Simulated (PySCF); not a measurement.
## Core binding energy against partial charge

Compound: 2-cyclopenten-1-one, C₅H₆O.
Numbering: `[O:1]=[C:2]1[CH:3]=[CH:4][CH2:5][CH2:6]1`

Binding energies: delta-SCF UKS SCAN, pcX-2 on the ionised atom, pcseg-1 elsewhere, spin-free X2C in PySCF. Charges: PBE0/pcSseg-1 ground-state density, for the ionised atom.

| atom | environment | C 1s (eV) | Mulliken (e) | IAO (e) | Hirshfeld (e) | ESP (e) |
| --- | --- | --- | --- | --- | --- | --- |
| C3 | alkene CH carbon | 290.65 | -0.130 | -0.218 | -0.065 | -0.419 |
| C6 | sp3 carbon next to a carbonyl | 290.99 | -0.243 | -0.324 | -0.076 | -0.362 |
| C4 | alkene CH carbon | 291.13 | -0.140 | -0.094 | -0.008 | -0.063 |
| C5 | allylic carbon | 291.35 | -0.189 | -0.269 | -0.066 | -0.019 |
| C2 | ketone carbonyl carbon | 292.99 | +0.223 | +0.370 | +0.147 | +0.716 |

Task: How well does each charge scheme correlate with the binding energies over these sites?

Result: ESP: r = 0.98, slope 2.0 eV per e; Hirshfeld: r = 0.94, slope 9.1 eV per e; IAO: r = 0.92, slope 3.0 eV per e; Mulliken: r = 0.91, slope 4.5 eV per e. ESP charges have the highest r, on only 5 points.

Task: The point-charge model writes a binding energy as kq + V + constant, with V the potential of the other atoms' charges at the site. What does it give with the Hirshfeld charges?

Result: V = Σ 14.40 eV Å × q/r over all other atoms: +1.08 eV at C3, +1.37 eV at C6, +0.39 eV at C4, +1.27 eV at C5, -3.07 eV at C2. Fitting binding energy − V to q gives k = 29.0 eV per e and leaves an rms residual of 0.36 eV, against 0.28 eV for the fit on q alone. The model has no term for differences in relaxation between sites.

Isolated species at its PBE0-D3(BJ)/def2-SVP geometry, gas phase.

Time and hardware: of two timed runs behind this (inputs of 12 atoms), the shorter took 9.6 s of wall time and the longer 38 s, on one thread (processor not recorded). Among them: PBE0/pcSseg-1 NMR shielding, 9.6 s.
